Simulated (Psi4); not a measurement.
Pair of molecules, SMILES F with SMILES F (the first has 2 atoms); geometry from B3LYP-D3(BJ)/def2-TZVP, rigid monomers moved along the line of their centres of mass till H2···F3 is 3.25 Å.
(charge 0, multiplicity 1):
```xyz
4

F     -0.0844     0.7166    -0.1492
H     -0.0478     0.5509     0.7670
F      0.6096    -0.4995     3.7693
H      1.2844    -1.1363     3.7666
```

These are SAPT0/jun-cc-pV(D+d)Z in Psi4 values and carry that method's errors.

Q: Which attractive term is largest, and how does the interaction split up?

A: electrostatics -59.6, exchange 0.7, induction -1.7, dispersion -1.6, total -62.3 meV; the largest attraction is electrostatics.
